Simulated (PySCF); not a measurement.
Lewis adducts of Ga(Cl)3. All species are isolated molecules in the gas phase. One relaxed conformer stands for each flexible species; it need not be the lowest. Strings in code marks are SMILES.

These are PySCF with PBE-D3(BJ)/def2-TZVP // PBE-D3(BJ)/def2-SVP values and carry that method's errors. All candidates: neutral, multiplicity 1. Delta-SCF ions had no search for a lower state. 

```json
{
 "vertical ionisation energy (Delta-SCF)": "10.10 eV",
 "LUMO": "-2.03 eV",
 "HOMO": "-7.35 eV"
}
```

**Question.** Identify which member has these values.
A) [Ga(Cl)3(CH3OH)]
B) `O`
C) `c1ccncc1`
D) [Ga(Cl)3(H2O)]

**Answer.** A, [Ga(Cl)3(CH3OH)]. The others give `O`: 12.65 eV, -0.13 eV, -6.96 eV; `c1ccncc1`: 9.30 eV, -1.85 eV, -5.89 eV; [Ga(Cl)3(H2O)]: 10.32 eV, -2.25 eV, -7.52 eV
